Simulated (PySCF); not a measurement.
C₄H₆, SMILES C=CC=C. Heavy atoms are numbered as in [CH2:1]=[CH:2][CH:3]=[CH2:4]. Hydrogens are named by the atom that carries them.

The structure is a stationary point at B3LYP-D3(BJ)/def2-SVP. One conformer was computed; it need not be the lowest.

Calculation: B3LYP/def2-TZVP (PySCF).

ESP charges are fitted to the potential on shells at 1.4 to 2.0 van der Waals radii. Atomic charges (e), one atom of each kind:

| atom | Löwdin | meta-Löwdin | ESP fit | IAO | Mulliken |
|---|---|---|---|---|---|
| C1 (CH2) | -0.20 | -0.25 | -0.53 | -0.31 | -0.27 |
| C2 (CH) | -0.19 | -0.09 | -0.01 | -0.13 | -0.06 |
| H on C1 | 0.12 | 0.11 | 0.21 | 0.14 | 0.11 |
| H on C2 | 0.14 | 0.11 | 0.13 | 0.14 | 0.10 |

Q: Give the Mayer and Wiberg (Löwdin basis) orders of the bonds. (An estimate is asked for; the answer gives what the named calculation found.)

A: 
```
bond   Mayer  Wiberg
-----  -----  ------
C1–C2   1.83    2.10
C2–C3   1.07    1.31
C3–C4   1.83    2.10
```
